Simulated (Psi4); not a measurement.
CH$_{4}$S, charge -1, doublet, at the geometry of the source list (a state made from the parent by changing its charge; the spin is typed, not shown lowest) (a gas-phase anion, which may not be bound at this level); HF/3-21G run with Psi4.

The Psi4 input:
```
memory 2 GB

molecule {
-1 2
  C    -0.50390000   -0.01360000    0.01140000
  S     1.12520000    0.78930000   -0.10180000
  H    -0.59580000   -0.52580000    0.96380000
  H    -1.23950000    0.78140000   -0.05410000
  H    -0.63110000   -0.70500000   -0.81550000
  H     1.84520000   -0.32630000   -0.00380000
}

set basis 3-21g
set reference uhf
set e_convergence 1e-10

energy('scf')
print_variables()
```

Output, abridged:

```
   => Loading Basis Set <=

    Name: 3-21G
    Role: ORBITAL
    Keyword: BASIS

         ---------------------------------------------------------
                                   SCF
               by Justin Turney, Rob Parrish, Andy Simmonett
                          and Daniel G. A. Smith
                              UHF Reference
         ---------------------------------------------------------

  ==> Geometry <==

    Molecular point group: c1
    Full point group: C1

    Geometry (in Angstrom), charge = -1, multiplicity = 2:

       Center              X                  Y                   Z               Mass
    ------------   -----------------  -----------------  -----------------  -----------------
         C           -1.114317826495    -0.519618332483     0.074454935111    12.000000000000
         S            0.514782173505     0.283281667517    -0.038745064889    31.972071174400
         H           -1.206217826495    -1.031818332483     1.026854935111     1.007825032230
         H           -1.849917826495     0.275381667517     0.008954935111     1.007825032230
         H           -1.241517826495    -1.211018332483    -0.752445064889     1.007825032230
         H            1.234782173505    -0.832318332483     0.059254935111     1.007825032230

  Running in c1 symmetry.

  Rotational constants: A =      3.44237  B =      0.43251  C =      0.41471 [cm^-1]
  Rotational constants: A = 103199.73021  B =  12966.31890  C =  12432.72783 [MHz]
  Nuclear repulsion =   56.442455758752693

  Charge       = -1
  Multiplicity = 2
  Electrons    = 27
  Nalpha       = 14
  Nbeta        = 13

  ==> Algorithm <==

  SCF Algorithm Type is DF.
  DIIS enabled.
  MOM disabled.
  Fractional occupation disabled.
  Guess Type is SAD.
  Energy threshold   = 1.00e-10
  Density threshold  = 1.00e-06
  Integral threshold = 1.00e-12

  ==> Primary Basis <==

  Basis Set: 3-21G
    Blend: 3-21G
    Number of shells: 20
    Number of basis functions: 30
    Number of Cartesian functions: 30
    Spherical Harmonics?: false
    Max angular momentum: 1

   => Loading Basis Set <=

    Name: (3-21G AUX)
    Role: JKFIT
    Keyword: DF_BASIS_SCF

  ==> Integral Setup <==

  SCF_SUBTYPE=INCORE selected. In-core MEM_DF algorithm will be used.
  Using in-core AOs.

  ==> MemDFJK: Density-Fitted J/K Matrices <==

    J tasked:                   Yes
    K tasked:                   Yes
    wK tasked:                   No
    Algorithm:                 Core
    Schwarz Cutoff:           1E-12
    Mask sparsity (%):       0.2222
    Fitting Condition:        1E-10

   => Auxiliary Basis Set <=

  Basis Set: (3-21G AUX)
    Blend: DEF2-UNIVERSAL-JKFIT
    Number of shells: 87
    Number of basis functions: 324
    Number of Cartesian functions: 324
    Spherical Harmonics?: false
    Max angular momentum: 4

  Minimum eigenvalue in the overlap matrix is 2.8747601137E-02.
  Reciprocal condition number of the overlap matrix is 7.0404444042E-03.
    Using symmetric orthogonalization.

  ==> Pre-Iterations <==

  SCF Guess: Superposition of Atomic Densities via on-the-fly atomic UHF (no occupation information).

   -------------------------
    Irrep   Nso     Nmo
   -------------------------
     A         30      30
   -------------------------
    Total      30      30
   -------------------------

  ==> Iterations <==

                           Total Energy        Delta E     RMS |[F,P]|

   @DF-UHF iter SAD:  -435.09149270770359   -4.35091e+02   0.00000e+00
   @DF-UHF iter   1:  -435.25197475486146   -1.60482e-01   1.23456e-02 ADIIS/DIIS
   @DF-UHF iter   2:  -435.33275496292566   -8.07802e-02   5.37580e-03 ADIIS/DIIS
   @DF-UHF iter   3:  -435.34600353295451   -1.32486e-02   7.40274e-04 ADIIS/DIIS
   @DF-UHF iter   4:  -435.34699770114185   -9.94168e-04   3.54585e-04 ADIIS/DIIS
   @DF-UHF iter   5:  -435.34731597733082   -3.18276e-04   2.27183e-04 ADIIS/DIIS
   @DF-UHF iter   6:  -435.34761849738027   -3.02520e-04   1.85282e-04 ADIIS/DIIS
   @DF-UHF iter   7:  -435.34798827475828   -3.69777e-04   1.48744e-04 ADIIS/DIIS
   @DF-UHF iter   8:  -435.34840643157588   -4.18157e-04   1.04708e-04 ADIIS/DIIS
   @DF-UHF iter   9:  -435.34872111655892   -3.14685e-04   4.88025e-05 DIIS
   @DF-UHF iter  10:  -435.34876141196213   -4.02954e-05   2.47147e-05 DIIS
   @DF-UHF iter  11:  -435.34877467544504   -1.32635e-05   1.36412e-05 DIIS
   @DF-UHF iter  12:  -435.34877623049323   -1.55505e-06   3.46624e-06 DIIS
   @DF-UHF iter  13:  -435.34877631693632   -8.64431e-08   1.03503e-06 DIIS
   @DF-UHF iter  14:  -435.34877632003486   -3.09853e-09   4.81818e-07 DIIS
   @DF-UHF iter  15:  -435.34877632052678   -4.91923e-10   1.56099e-07 DIIS
   @DF-UHF iter  16:  -435.34877632064001   -1.13232e-10   7.01599e-08 DIIS
   @DF-UHF iter  17:  -435.34877632064945   -9.43601e-12   2.38458e-08 DIIS
  Energy and wave function converged.

  ==> Post-Iterations <==

   @Spin Contamination Metric:   1.069195834E-02
   @S^2 Expected:                7.500000000E-01
   @S^2 Observed:                7.606919583E-01
   @S   Expected:                5.000000000E-01
   @S   Observed:                5.000000000E-01

    Orbital Energies [Eh]
    ---------------------

    Alpha Occupied:

       1A    -91.025109     2A    -10.944034     3A     -8.621612
       4A     -6.302347     5A     -6.293270     6A     -6.292470
       7A     -0.804233     8A     -0.626543     9A     -0.377484
      10A     -0.364252    11A     -0.298280    12A     -0.209591
      13A     -0.098889    14A      0.154396

    Alpha Virtual:

      15A      0.458546    16A      0.504529    17A      0.526723
      18A      0.528967    19A      0.947989    20A      0.959299
      21A      0.984370    22A      1.007672    23A      1.167025
      24A      1.189533    25A      1.221510    26A      1.456071
      27A      1.552241    28A      1.554604    29A      1.593725
      30A      2.208882

    Beta Occupied:

       1A    -91.023112     2A    -10.930323     3A     -8.619504
       4A     -6.296292     5A     -6.291524     6A     -6.288679
       7A     -0.776843     8A     -0.604836     9A     -0.357835
      10A     -0.355285    11A     -0.240966    12A     -0.167272
      13A     -0.088070

    Beta Virtual:

      14A      0.461570    15A      0.500768    16A      0.528486
      17A      0.539110    18A      0.543338    19A      0.968836
      20A      0.980964    21A      0.989658    22A      1.014995
      23A      1.176341    24A      1.193903    25A      1.255120
      26A      1.491589    27A      1.561089    28A      1.562233
      29A      1.599014    30A      2.233666

    Final Occupation by Irrep:
              A
    DOCC [    13 ]
    SOCC [     1 ]
    NA   [    14 ]
    NB   [    13 ]

  @DF-UHF Final Energy:  -435.34877632064945

   => Energetics <=

    Nuclear Repulsion Energy =             56.4424557587526934
    One-Electron Energy =                -719.4382058495002639
    Two-Electron Energy =                 227.6469737700981284
    Total Energy =                       -435.3487763206494492

  UHF NO Occupations:
  HONO-2 :   12  A 1.9995887
  HONO-1 :   13  A 1.9953731
  HONO-0 :   14  A 1.0000000
  LUNO+0 :   15  A 0.0046269
  LUNO+1 :   16  A 0.0004113
  LUNO+2 :   17  A 0.0001579
  LUNO+3 :   18  A 0.0000929

Computation Completed

Properties will be evaluated at   0.000000,   0.000000,   0.000000 [a0]

Properties computed using the SCF density matrix

 Multipole Moments:

 ------------------------------------------------------------------------------------
     Multipole            Electronic (a.u.)      Nuclear  (a.u.)        Total (a.u.)
 ------------------------------------------------------------------------------------

 L = 1.  Multiply by 2.5417464519 to convert [e a0] to [Debye]
 Dipole X            :          2.1721151           -2.8577638           -0.6856488
 Dipole Y            :          2.1627773           -2.6172265           -0.4544492
 Dipole Z            :         -0.2607672            0.3201731            0.0594059
 Magnitude           :                                                    0.8247226

 ------------------------------------------------------------------------------------

  Variable Map:
  ----------------------------------------------------------------------------
  "CURRENT ENERGY"           =>    -435.348776320649
  "CURRENT REFERENCE ENERGY" =>    -435.348776320649
  "DD SOLVATION ENERGY"      =>       0.000000000000
  "HF KINETIC ENERGY"        =>     435.698456806470
  "HF POTENTIAL ENERGY"      =>    -871.047233127120
  "HF TOTAL ENERGY"          =>    -435.348776320649
  "HF VIRIAL RATIO"          =>       1.999197425466
  "NUCLEAR REPULSION ENERGY" =>      56.442455758753
  "ONE-ELECTRON ENERGY"      =>    -719.438205849500
  "PCM POLARIZATION ENERGY"  =>       0.000000000000
  "PE ENERGY"                =>       0.000000000000
  "SCF ITERATION ENERGY"     =>    -435.348776320649
  "SCF ITERATIONS"           =>      17.000000000000
  "SCF TOTAL ENERGY"         =>    -435.348776320649
  "TWO-ELECTRON ENERGY"      =>     227.646973770098

  Array Variable Map:
  ----------------------------------------------------------------------------
  "CURRENT DIPOLE"           =>      -0.685648751489 ... 0.059405937661 1 by 3
  "SCF DIPOLE"               =>      -0.685648751489 ... 0.059405937661 1 by 3
  "SCF TOTAL ENERGIES"       =>    -435.091492707704 ... -435.348776320649 1 by 18
```
